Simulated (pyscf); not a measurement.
`[CH3][GaH2]` + `[OH][SiH3]` → `[CH3][GaH][O][SiH3]` + `[H][H]`, a four-centre exchange (singlet surface; Ga–H, H–O broken, Ga–O, H–H formed). PySCF, gas phase, ωB97X-D3(BJ)/def2-SVP geometries. Energies in kcal/mol from the separated reactants.

Small-basis levels: PySCF, no dispersion term, spherical d functions. 

In single points HF/STO-3G puts the saddle at 20.9 kcal/mol and the reaction energy at -19.6 kcal/mol. Should these be trusted to within a few kcal/mol? Compare with ωB97M-D3(BJ)/def2-TZVP.

ωB97M-D3(BJ)/def2-TZVP gives ΔE‡ = 7.3 kcal/mol and ΔE = -16.6 kcal/mol. HF/STO-3G lies 13.5 kcal/mol over it in the barrier and 3.0 kcal/mol under it in the reaction energy, so on this step it does not hold to within 3.0 kcal/mol. ωB97M-D3(BJ)/def2-TZVP has limits of its own. On the reactant side the descent ends in an adduct with a Ga–O contact, 15.0 kcal/mol under the separated species and 19.8 kcal/mol under the saddle at ωB97X-D3(BJ)/def2-TZVP. What is counted as formed (Ga–O) is already present as a longer contact in the reactant adduct; forming that adduct is a step of its own. At the saddle there is also a short Ga–H contact that neither side keeps. At ωB97X-D3(BJ) the barrier from the zero used here is 4.9 kcal/mol. One saddle was located; it need not be the lowest between these sides. In the def2 sets elements up to Kr have no core potential.
